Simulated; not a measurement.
Working through a short molecular-dynamics run of H₅N₂Si, SMILES N[SiH]N

Program: the Python package of the program (0.2.0).

Interactive session:
```pycon
>>> import dft as az
>>> import numpy as np
>>> BASIS_SET = "6-31G*"
>>> XC = "B3LYP"
>>> N_STEPS = 40
>>> TEMPERATURE_K = 200
>>> GEOMETRY = """
... N    -0.79110    0.46530   -0.91030
... Si    0.66470    0.55670   -0.16310
... N     0.46450   -0.99180    0.46850
... H    -1.32670   -0.12000   -0.36620
... H    -1.29220    1.40650   -0.83480
... H     0.51260    1.49550    0.97150
... H     0.52260   -1.66270   -0.27760
... H     1.33760   -1.20670    1.05630
... """
>>> molecule = az.Crystal.molecule()
>>> for line in GEOMETRY.strip().splitlines():
...     symbol, *xyz = line.split()
...     molecule = molecule.atom(symbol, [float(v) for v in xyz])
...
>>> model = molecule.calculation()
>>> model = model.basis(gaussian=BASIS_SET)
>>> model = model.functional(XC)
>>> model = model.spin("collinear", total=1).scf(lower_state_search="standard")
>>> model = model.md("nve", timestep=0.5, steps=N_STEPS, temperature=TEMPERATURE_K, initial_velocities="maxwell_boltzmann", seed=84)
>>> frames = []
>>> model.session().plan().execute(on_event=lambda e: frames.append(e["data"]) if e["event"] == "md_step" else None)
<dft.RunOutcome object at 0x...>
>>> print("t (fs)   E_pot (eV)      E_kin (eV)   T (K)   d(0-1) (A)")
t (fs)   E_pot (eV)      E_kin (eV)   T (K)   d(0-1) (A)
>>> for f in frames[::1]:
...     xyz = np.array(f["positions_ang"])
...     print(f"{f['time_fs']:6.2f} {f['lagrangian_ev']:14.5f} {f['e_kin_ev']:10.5f} {f['temperature_k']:8.1f} {np.linalg.norm(xyz[0] - xyz[1]):9.4f}")
...
  0.00   -10937.63185    0.15511    200.0    1.6389
  0.50   -10937.66578    0.18848    243.0    1.6414
  1.00   -10937.73851    0.25984    335.0    1.6447
  1.50   -10937.82882    0.34867    449.6    1.6489
  2.00   -10937.91318    0.43194    556.9    1.6540
  2.50   -10937.97398    0.49228    634.7    1.6598
  3.00   -10938.00396    0.52257    673.8    1.6663
  3.50   -10938.00824    0.52792    680.7    1.6735
  4.00   -10938.00363    0.52477    676.6    1.6811
  4.50   -10938.01272    0.53502    689.9    1.6892
  5.00   -10938.05310    0.57557    742.1    1.6976
  5.50   -10938.12703    0.64851    836.2    1.7062
  6.00   -10938.21925    0.73909    953.0    1.7149
  6.50   -10938.30452    0.82286   1061.0    1.7239
  7.00   -10938.35952    0.87707   1130.9    1.7330
  7.50   -10938.37234    0.89012   1147.7    1.7422
  8.00   -10938.34705    0.86603   1116.7    1.7516
  8.50   -10938.30308    0.82385   1062.3    1.7609
  9.00   -10938.26851    0.79082   1019.7    1.7703
  9.50   -10938.26716    0.78990   1018.5    1.7797
 10.00   -10938.30552    0.82733   1066.8    1.7889
 10.50   -10938.36923    0.88934   1146.7    1.7980
 11.00   -10938.43169    0.95018   1225.2    1.8069
 11.50   -10938.46718    0.98476   1269.7    1.8156
 12.00   -10938.46069    0.97830   1261.4    1.8240
 12.50   -10938.41243    0.93102   1200.4    1.8320
 13.00   -10938.33796    0.85822   1106.6    1.8396
 13.50   -10938.26329    0.78522   1012.5    1.8466
 14.00   -10938.21414    0.73692    950.2    1.8531
 14.50   -10938.20359    0.72598    936.1    1.8590
 15.00   -10938.22579    0.74684    963.0    1.8643
 15.50   -10938.26006    0.77955   1005.1    1.8692
 16.00   -10938.28199    0.80037   1032.0    1.8736
 16.50   -10938.27393    0.79200   1021.2    1.8776
 17.00   -10938.23086    0.74948    966.4    1.8813
 17.50   -10938.16176    0.68170    879.0    1.8846
 18.00   -10938.08757    0.60918    785.5    1.8876
 18.50   -10938.03426    0.55713    718.4    1.8901
 19.00   -10938.02121    0.54423    701.7    1.8921
 19.50   -10938.05056    0.57249    738.2    1.8937
 20.00   -10938.10570    0.62595    807.1    1.8948
>>> kept = np.array([f["conserved_ev"] for f in frames])
>>> print(f"conserved energy moves by at most {1000 * np.ptp(kept):.3f} meV")
conserved energy moves by at most 5.706 meV
```

These settings explore the input space; basis and method may be short of convergence. The trajectory is only some femtoseconds long, so its temperature is not equilibrated; where the script doesn't relax first, it starts from a rough generated geometry. The species is open-shell (spin multiplicity 2). b3lyp holds the VWN-RPA fit, as in Gaussian; the form of ORCA and Turbomole is b3lyp5. The temperature counts the internal degrees of freedom alone. Timing: 93 s on 1 thread of Intel(R) Xeon(R) Platinum 8488C (Sapphire Rapids) (shared host), peak memory 0.21 GiB.

(Lines on the test bed's own set-up are left out of the output.)
